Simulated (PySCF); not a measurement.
Parent: `[cH:1]1[cH:2][cH:3][o:4][cH:5]1`, C4H4O.

Method: CAM-B3LYP/6-31G* geometry optimisation, gas phase in PySCF. One conformer each, not checked by frequencies here.

```csv
coordinate of the parent,value
C1–C2,1.433 Å
C2–C3,1.355 Å
C3–O4,1.356 Å
O4–C5,1.356 Å
C1–C5,1.354 Å
C2–C1–C5,105.9°
C1–C2–C3,106.0°
C2–C3–O4,110.5°
C3–O4–C5,106.9°
C1–C5–O4,110.6°
```

Problem. How does the shared frame change in `[NH2:1][c:2]1[cH:3][cH:4][o:5][cH:6]1`, C4H5NO? Atoms pair as C1 = C2, C2 = C3, C3 = C4, O4 = O5, C5 = C6 (parent first).

Solution. 
| parent | relative | value in the relative | change |
| --- | --- | --- | --- |
| C1–C2 | C2–C3 | 1.436 Å | +0.003 |
| C2–C3 | C3–C4 | 1.355 Å | 0.000 |
| C3–O4 | C4–O5 | 1.347 Å | -0.009 |
| O4–C5 | O5–C6 | 1.367 Å | +0.011 |
| C1–C5 | C2–C6 | 1.360 Å | +0.006 |
| C2–C1–C5 | C3–C2–C6 | 105.8° | -0.1 |
| C1–C2–C3 | C2–C3–C4 | 106.1° | +0.1 |
| C2–C3–O4 | C3–C4–O5 | 111.0° | +0.5 |
| C3–O4–C5 | C4–O5–C6 | 106.8° | -0.1 |
| C1–C5–O4 | C2–C6–O5 | 110.3° | -0.3 |

Of the parent's bonds, O4–C5 changes most (+0.011 Å). Bonds of the relative outside the shared frame: N1–C2 1.401 Å.

Run times: of two timed runs behind this (CAM-B3LYP/6-31G* geometry optimisation; inputs of 9 to 11 atoms), the shorter needed 9.7 s of wall time and the longer 22 s, on one thread of Arm Neoverse V2. The hosts were shared, so the times are rough.
